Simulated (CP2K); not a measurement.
# HF/3-21G run of C4H6 (SMILES C=CC=C), part 2 of 2

CP2K 2026.2. Earlier steps stand in the parts before.

## Step 3: The triplet at the same level

Contents of molecule.xyz:

```xyz
10

C     -1.238700     0.817200    -1.071400
C     -0.552400     0.453400     0.010700
C      0.569100    -0.463500    -0.010200
C      1.255300    -0.827500     1.072000
H     -0.984700     0.433100    -2.054200
H     -2.072000     1.506400    -1.011400
H     -0.830800     0.855200     0.982800
H      0.847600    -0.865200    -0.982300
H      1.001000    -0.443600     2.054900
H      2.088600    -1.516600     1.012000
```

Contents of calc.inp:

```
&GLOBAL
   PROJECT calc
   RUN_TYPE ENERGY
   PRINT_LEVEL MEDIUM
&END
&FORCE_EVAL
   METHOD QS
   &DFT
      BASIS_SET_FILE_NAME ./3_21g.basis
      POTENTIAL_FILE_NAME POTENTIAL
      MULTIPLICITY 3
      UKS T
      &QS
         METHOD GAPW
         EPS_DEFAULT 1.0E-10
      &END
      ! real-space grids
      &MGRID
         CUTOFF 280
         REL_CUTOFF 50
         NGRIDS 4
      &END
      &POISSON
         PERIODIC NONE
         POISSON_SOLVER MULTIPOLE
      &END
      ! SCF settings
      &SCF
         SCF_GUESS ATOMIC
         EPS_SCF 1.0E-06
         MAX_SCF 30
         &OT
            MINIMIZER DIIS
            PRECONDITIONER FULL_ALL
         &END
         &OUTER_SCF
            EPS_SCF 1.0E-06
            MAX_SCF 5
         &END
      &END
      &XC
         &XC_FUNCTIONAL NONE
         &END
         &HF
            FRACTION 1
            &SCREENING
               EPS_SCHWARZ 1.0E-10
            &END
            &MEMORY
               MAX_MEMORY 1050
            &END
         &END
      &END
      ! extra output
      &PRINT
         &MOMENTS
            PERIODIC F
            REFERENCE COM
            MAX_MOMENT 1
         &END
         &MO_CUBES
            NLUMO 5
            NHOMO -1
            WRITE_CUBE F
         &END
         &LOWDIN ON
         &END
         &HIRSHFELD OFF
         &END
      &END
   &END
   &SUBSYS
      &CELL
         ABC 11.2 10 11.1
         PERIODIC NONE
      &END
      &TOPOLOGY
         COORD_FILE_NAME molecule.xyz
         COORD_FILE_FORMAT XYZ
         &CENTER_COORDINATES
         &END
      &END
      &KIND C
         BASIS_SET 3-21G
         POTENTIAL ALL
         LEBEDEV_GRID 194
         RADIAL_GRID 100
      &END
      &KIND H
         BASIS_SET 3-21G
         POTENTIAL ALL
         LEBEDEV_GRID 194
         RADIAL_GRID 100
      &END
   &END
&END
```

Launch:

```sh
$ OMP_NUM_THREADS=1 cp2k.psmp calc.inp > calc.out
```

Output:

```text
CP2K| version string:                                       CP2K version 2026.2
 CP2K| Input file name                                                  calc.inp

 GLOBAL| Basis set file name                                       ./3_21g.basis
 GLOBAL| Potential file name                                           POTENTIAL
 GLOBAL| Coordinate file name                                       molecule.xyz
 GLOBAL| Method name                                                        CP2K
 GLOBAL| Project name                                                       calc
 GLOBAL| Run type                                                         ENERGY
 GLOBAL| FFT library                                                       FFTW3
 GLOBAL| Diagonalization library                                       ScaLAPACK
 GLOBAL| Global print level                                               MEDIUM
 GLOBAL| Total number of message passing processes                             1
 GLOBAL| Number of threads for this process                                    1
 GLOBAL| CPU model name                                                  UNKNOWN

 CELL| Volume [angstrom^3]:                                          1243.200000
 CELL| Vector a [angstrom]:      11.200     0.000     0.000   |a| =    11.200000
 CELL| Vector b [angstrom]:       0.000    10.000     0.000   |b| =    10.000000
 CELL| Vector c [angstrom]:       0.000     0.000    11.100   |c| =    11.100000
 CELL| Angle (b,c), alpha [degree]:                                    90.000000
 CELL| Angle (a,c), beta  [degree]:                                    90.000000
 CELL| Angle (a,b), gamma [degree]:                                    90.000000
 CELL| Numerically orthorhombic:                                             YES
 CELL| Periodicity                                                          NONE

 GENERATE|  Preliminary Number of Bonds generated:                             0
 GENERATE|  Achieved consistency in connectivity generation.

 PW_GRID| Information for grid number                                          1
 PW_GRID| Cutoff [a.u.]                                                     25.4
 PW_GRID| spherical cutoff:                                                   NO
 PW_GRID|   Bounds   1              0      49                Points:          50
 PW_GRID|   Bounds   2              0      49                Points:          50
 PW_GRID|   Bounds   3              0      49                Points:          50
 PW_GRID| Volume element (a.u.^3)  0.6712E-01     Volume (a.u.^3)      8389.5296
 PW_GRID| Grid span                                                    HALFSPACE

 DFT| Spin unrestricted (spin-polarized) Kohn-Sham calculation               UKS
 DFT| Multiplicity                                                             3
 DFT| Number of spin states                                                    2
 DFT| Charge                                                                   0
 DFT| Self-interaction correction (SIC)                                       NO
 DFT| Cutoffs: density                                              1.000000E-10
 DFT|          gradient                                             1.000000E-10
 DFT|          tau                                                  1.000000E-10
 DFT|          cutoff_smoothing_range                               0.000000E+00
 DFT| XC density smoothing                                                  NONE
 DFT| XC derivatives                                                          PW

 FUNCTIONAL| NO EXCHANGE-CORRELATION FUNCTIONAL USED.

[... 197 lines left out ...]
  Step     Update method      Time    Convergence         Total energy    Change
[... 4 lines left out ...]
  Decoupling Energy:                                               0.0015169872
[... 3 lines left out ...]
  Decoupling Energy:                                               0.0003598083
[... 3 lines left out ...]
  Decoupling Energy:                                               0.0002313898
[... 3 lines left out ...]
  Decoupling Energy:                                               0.0001729761
[... 3 lines left out ...]
  Decoupling Energy:                                               0.0001543863
[... 3 lines left out ...]
  Decoupling Energy:                                               0.0001193640
[... 3 lines left out ...]
  Decoupling Energy:                                               0.0000862690
[... 3 lines left out ...]
  Decoupling Energy:                                               0.0000202315
[... 3 lines left out ...]
  Decoupling Energy:                                               0.0000059328
[... 3 lines left out ...]
  Decoupling Energy:                                               0.0000083456
[... 3 lines left out ...]
  Decoupling Energy:                                               0.0000057917
[... 3 lines left out ...]
  Decoupling Energy:                                               0.0000041420
[... 3 lines left out ...]
  Decoupling Energy:                                               0.0000041120
[... 3 lines left out ...]
  Decoupling Energy:                                               0.0000038299
[... 3 lines left out ...]
  Decoupling Energy:                                               0.0000036411
[... 14 lines left out ...]
  Hartree energy:                                              51.71276854854860
[... 1 line left out ...]
  Hartree-Fock Exchange energy:                               -22.84940012390745
[... 6 lines left out ...]
  outer SCF iter =    1 RMS gradient =   0.42E-03 energy =       -153.9606303057
[... 14 lines left out ...]
  Decoupling Energy:                                               0.0000037231
[... 3 lines left out ...]
  Decoupling Energy:                                               0.0000053664
[... 3 lines left out ...]
  Decoupling Energy:                                               0.0000057778
[... 3 lines left out ...]
  Decoupling Energy:                                               0.0000056843
[... 3 lines left out ...]
  Decoupling Energy:                                               0.0000056180
[... 3 lines left out ...]
  Decoupling Energy:                                               0.0000056125
[... 3 lines left out ...]
  Decoupling Energy:                                               0.0000056159
[... 2 lines left out ...]
  *** SCF run converged in    13 steps ***

  Electronic density on regular grids:        -22.2463224822        7.7536775178
  Core density on regular grids:                5.9999999996      -24.0000000004
  Hard and soft densities (Lebedev):          -35.6146653472      -27.8609971806
  Total Rho_soft + Rho1_hard - Rho1_soft      -29.9999906489
  Total charge density (r-space):             -23.9999906494
  Total Rho_soft + Rho0_soft (g-space):         0.0000092974

  Overlap energy of the core charge distribution:               0.00001587971567
  Self energy of the core charge distribution:               -124.91383022942121
  Core Hamiltonian energy:                                    -25.44390536093737
  Hartree energy:                                              51.72038604231974
  Exchange-correlation energy:                                  0.00000000000000
  Hartree-Fock Exchange energy:                               -22.84335016591334

  GAPW| Exc from hard and soft atomic rho1:                     0.00000000000000
  GAPW| local Eh = 1 center integrals:                        -32.48072102712000

  Total energy:                                              -153.96140486135650

  outer SCF iter =    2 RMS gradient =   0.61E-06 energy =       -153.9614048614
  outer SCF loop converged in   2 iterations or   43 steps

  Integrated spin density:                                          2.0000007804
  Integrated absolute spin density:                                 3.0745197522
  Ideal and single determinant S**2 :                    2.000000       2.165741

 !-----------------------------------------------------------------------------!
                     Mulliken Population Analysis

 #  Atom  Element  Kind  Atomic population (alpha,beta) Net charge  Spin moment
       1     C        1         3.705357     2.689234    -0.394590     1.016123
       2     C        1         2.766623     3.486391    -0.253014    -0.719768
       3     C        1         3.581947     2.669900    -0.251846     0.912047
[... 6 lines of this table left out ...]
      10     H        2         0.335876     0.448279     0.215845    -0.112402
 # Total charge and spin       16.000000    14.000000     0.000000     2.000000

 !-----------------------------------------------------------------------------!

 LOWDIN POPULATION ANALYSIS

 #  Atom  Element  Kind  Atomic population (alpha,beta) Net charge  Spin moment
       1     C        1         3.493970     2.687979    -0.181948     0.805991
       2     C        1         2.838479     3.276554    -0.115032    -0.438075
       3     C        1         3.438996     2.666683    -0.105679     0.772313
[... 6 lines of this table left out ...]
      10     H        2         0.421482     0.480082     0.098436    -0.058600
 # Total charge and spin       16.000000    14.000000     0.000000     2.000000

 ELECTRIC/MAGNETIC MOMENTS
  Reference Point [Bohr]             10.58250478      9.44862714     10.48784359
  Charges
    Electronic=    -30.00000000    Core=    30.00000000    Total=     0.00000000
  Dipoles are based on the traditional operator.
  Dipole moment [Debye]
    X=  0.1478717E+00 Y= -0.1086513E+00 Z=  0.6806328E-01  Total=      0.1957134

  Eigenvalues of the occupied subspace spin            1
 ---------------------------------------------
     -11.17699199    -11.16748080    -11.16607547    -11.16568338
      -1.11878739     -1.03110904     -0.85110554     -0.75785192
      -0.65303231     -0.64224447     -0.56147230     -0.54233413
      -0.53438108     -0.48433646     -0.41658611     -0.23068520
 Fermi Energy [eV] :   -6.277264

  Eigenvalues of the occupied subspace spin            2
 ---------------------------------------------
     -11.17814229    -11.15972068    -11.14722362    -11.14430056
      -1.06846935     -0.95910073     -0.78979019     -0.73568357
      -0.63341296     -0.62729989     -0.54720134     -0.53022721
      -0.48031164     -0.39834841
 Fermi Energy [eV] :  -10.839611

  Using OT eigensolver for additional unoccupied orbitals spin            1
  Lowest Eigenvalues of the unoccupied subspace spin            1
 -----------------------------------------------------
 OT| Eigensolver reached convergence in 125 iterations
       0.23115298      0.28078473      0.29221360      0.29844113
       0.34865192

  Using OT eigensolver for additional unoccupied orbitals spin            2
  Lowest Eigenvalues of the unoccupied subspace spin            2
 -----------------------------------------------------
 OT| Eigensolver reached convergence in 243 iterations
       0.04583021      0.21939031      0.28532971      0.30505683
       0.31888768

 HOMO - LUMO gap [eV] :   12.567256
 HOMO - LUMO gap [eV] :   12.086715

 ENERGY| Total FORCE_EVAL ( QS ) energy [hartree]           -153.961404861356499

 MEMORY| Estimated peak process memory [MiB]                                 706

 -------------------------------------------------------------------------------
 ----                             MULTIGRID INFO                            ----
 -------------------------------------------------------------------------------
 count for grid        1:            658          cutoff [a.u.]          140.00
 count for grid        2:            279          cutoff [a.u.]           46.67
 count for grid        3:             91          cutoff [a.u.]           15.56
 count for grid        4:             12          cutoff [a.u.]            5.19
 total gridlevel count  :           1040

 -------------------------------------------------------------------------------
 -                                                                             -
 -                                T I M I N G                                  -
 -                                                                             -
 -------------------------------------------------------------------------------
 SUBROUTINE                       CALLS  ASD         SELF TIME        TOTAL TIME
                                MAXIMUM       AVERAGE  MAXIMUM  AVERAGE  MAXIMUM
 CP2K                                 1  1.0    0.025    0.025   20.424   20.424
 qs_energies                          1  2.0    0.000    0.000   20.119   20.119
 scf_env_do_scf                       1  3.0    0.000    0.000   18.670   18.670
 scf_env_do_scf_inner_loop           43  4.0    0.003    0.003   17.918   17.918
 fft_wrap_pw1pw2                    871  9.3    0.009    0.009   13.084   13.084
 fft_wrap_pw1pw2_140                349 10.1    0.109    0.109   11.973   11.973
 qs_ks_update_qs_env                 45  5.0    0.000    0.000   10.862   10.862
 rebuild_ks_matrix                   43  6.0    0.000    0.000   10.859   10.859
 qs_ks_build_kohn_sham_matrix        43  7.0    0.005    0.005   10.859   10.859
 fft3d_s                            872 11.3    7.632    7.632    7.642    7.642
 qs_rho_update_rho_low               44  5.0    0.001    0.001    7.514    7.514
 calculate_rho_elec                  88  6.0    0.396    0.396    7.493    7.493
 density_rs2pw                       88  7.0    0.003    0.003    6.646    6.646
 sum_up_and_integrate                43  8.0    0.000    0.000    4.782    4.782
 integrate_v_rspace                  86  9.0    0.003    0.003    4.781    4.781
 -------------------------------------------------------------------------------

 -------------------------------------------------------------------------------
```

Run time: 21 s. Hardware: 1 thread of Arm Neoverse V2, shared host; peak memory 0.69 GiB.

## Step 4: What came out

This closing draws on all 2 parts.

At HF/3-21G:

| quantity | value |
| --- | --- |
| singlet: total energy | -154.06013 Eh |
| singlet: dipole moment | 0.00 D |
| singlet: HOMO energy | -8.73 eV |
| singlet: LUMO energy | 3.46 eV |
| singlet: HOMO–LUMO gap | 12.19 eV |
| triplet: total energy | -153.96140 Eh |
| triplet: dipole moment | 0.20 D |
| triplet: HOMO energy (highest over α and β) | -6.28 eV |
| triplet: LUMO energy (lowest over α and β) | 1.25 eV |
| triplet: ⟨S²⟩ | 2.166 |
| vertical energy of the triplet above the singlet | 2.686 eV |

At this shape the triplet lies 2.69 eV (259 kJ/mol) above the singlet. ⟨S²⟩ (triplet) is 2.17 where a pure triplet has 2.00: the reference is spin-contaminated. The shape has a centre of inversion, so the dipole (triplet) should vanish: the solution has broken the symmetry.
